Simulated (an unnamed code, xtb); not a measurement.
# C4H2+: 4 structures ranked

4 gas-phase structures of C4H2+, found in a search over its isomers (lower ones may exist). Each was relaxed with GFN2-xTB:

A. a doublet given by its coordinates
B. the doublet with the links of `[CH]=C=C=[CH+]`
C. the doublet with the links of `[C]#CC=[CH+]`
D. a doublet given by its coordinates

A (Å):

```xyz
6

C    -0.4514   -0.8150    0.9201
C     0.9981   -0.2309    0.4114
C     0.0434   -0.6628   -0.4421
C     0.5030   -0.3830    1.7731
H    -0.2458   -0.8227   -1.4642
H     0.7923   -0.2213    2.7955
```

Close contacts (Å): C1–C2 1.64, C1–C3 1.46, C1–C4 1.35, C2–C3 1.35, C2–C4 1.46, C3–H5 1.07, C4–H6 1.07.

D (Å):

```xyz
6

C     0.3341    0.0640   -0.3850
C     0.9562   -1.0099   -0.5927
C    -0.9253    2.2407    0.0358
C    -0.3254    1.2002   -0.1657
H     0.8175   -1.9293   -0.0184
H     1.7108   -1.1511   -1.3706
```

Close contacts (Å): C1–C2 1.26, C1–C4 1.33, C3–C4 1.22, C2–H5 1.09, C2–H6 1.09.

Problem. Make a reasoned guess at their ranking by r2SCAN-D4/def2-SVP single-point energy.

Solution. Calculated order at r2SCAN-D4/def2-SVP: B (0.0), A (20.9), D (46.7), C (83.2) kcal/mol.

Energies above the lowest of each column, in kcal/mol; the last columns are at PBE0-D3(BJ)/def2-SVP geometries and were run for some of them only (a dash: not run or not comparable):

```csv
structure,GFN2-xTB,HF/STO-3G,r2SCAN-D4/def2-SVP,PBE0-D3(BJ)/def2-SVP,CCSD(T)/def2-SVP
B,0.0,0.0,0.0,0.0,0.0
A,53.3,41.6,20.9,17.5,20.2
D,44.4,23.7,46.7,47.8,46.6
C,66.4,59.2,83.2,–,–
```

Every level run on B puts it lowest or level with the lowest. Frequencies (PBE0-D3(BJ)/def2-SVP) were run for A, B, D alone. Open shells are spin-unrestricted, some with notable spin contamination. Large T1 diagnostics make some coupled-cluster values less sure.

Over these structures GFN2-xTB departs from r2SCAN-D4/def2-SVP by 14.5 kcal/mol on average once a common shift is removed. The r2SCAN-D4/def2-SVP energy: about 3.9 s on a shared host (unnamed code, xtb 6.7.1).
